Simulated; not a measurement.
## Cu2ZnSnS4 (I-4, No. 82): smallest direct gap on the k points sampled by level of theory

No measured value is used here. The dielectric-dependent PBEsol hybrid has an exact-exchange fraction of 0.072.

```json
[
 {"level (code)": "LDA", "value (eV)": "___", "cell (Å³/atom)": "18.80"},
 {"level (code)": "PBEsol", "value (eV)": "0.11", "cell (Å³/atom)": "19.41"},
 {"level (code)": "r²SCAN", "value (eV)": "0.47", "cell (Å³/atom)": "19.83"},
 {"level (code)": "r²SCAN+rVV10", "value (eV)": "0.48", "cell (Å³/atom)": "19.58"},
 {"level (code)": "dielectric-dependent PBEsol hybrid", "value (eV)": "___", "cell (Å³/atom)": "19.41"},
 {"level (code)": "HSE06", "value (eV)": "1.25", "cell (Å³/atom)": "19.41"},
 {"level (code)": "PBE0", "value (eV)": "1.89", "cell (Å³/atom)": "19.41"}
]
```

### Question
What belongs in the gaps?

### Answer

- LDA, value (eV): 0.14
- dielectric-dependent PBEsol hybrid, value (eV): 0.56

Computed values are for a static lattice. Spin–orbit coupling is included only where a level's name says +SOC; with heavier elements it mostly lowers gaps and can invert bands.  The dielectric-dependent PBEsol hybrid took an exact-exchange fraction of 0.072 (1/ε∞ as computed), which is small: too narrow a gap in the calculation of ε∞ makes ε∞ too large and the fraction too low. Values are at the level's own equilibrium cell; dielectric-dependent PBEsol hybrid at the PBEsol cell; HSE06 at the PBEsol cell; PBE0 at the PBEsol cell. Cutoffs and k meshes differ between the levels. The program's density-functional and Hartree–Fock values are scalar-relativistic unless marked +SOC, with PAW data made under PBE.
